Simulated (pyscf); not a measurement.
PySCF, gas phase, ωB97X-D3(BJ)/def2-SVP geometries.

Q: PBE/def2-TZVP puts the barrier of `[PH2][PH2]` + `[GaH3]` → `[PH2][PH][GaH2]` + `[H][H]` (four-centre exchange; singlet surface; H–P, Ga–H broken, Ga–P, H–H formed) at 16.7 kcal/mol and the reaction energy at -11.9 kcal/mol, from the separated reactants. What do B3LYP-D3(BJ)/def2-TZVP, M06-2X/def2-TZVP, ωB97M-D3(BJ)/def2-TZVP give on the same structures?

A: B3LYP-D3(BJ): ΔE‡ = 22.9 kcal/mol, ΔE = -9.6 kcal/mol; M06-2X: ΔE‡ = 23.4 kcal/mol, ΔE = -12.8 kcal/mol; ωB97M-D3(BJ): ΔE‡ = 26.9 kcal/mol, ΔE = -8.5 kcal/mol. PBE's barrier lies under all of them, by 6.1 to 10.1 kcal/mol. Its reaction energy lies among theirs. Low barriers are usual for a GGA, whose delocalisation error favours stretched bonds. On the reactant side the descent ends in an adduct with a Ga–P contact (not fully relaxed), 19.8 kcal/mol under the separated species and 41.0 kcal/mol under the saddle at ωB97X-D3(BJ)/def2-TZVP. What is counted as formed (Ga–P) is already present as a longer contact in the reactant adduct; forming that adduct is a step of its own. At ωB97X-D3(BJ)/def2-TZVP the barrier from the zero used here is 21.2 kcal/mol. H₂P–PH–GaH₂ is closed by a dative Ga–P contact. H₂P–PH–GaH₂ lies 8.8 kcal/mol over its isomer H₂P–GaH–PH₂ (electronic energy, ωB97M-D3(BJ)/def2-TZVP). One saddle was located; it need not be the lowest between these sides. Elements up to Kr have no core potential and no relativistic terms here.
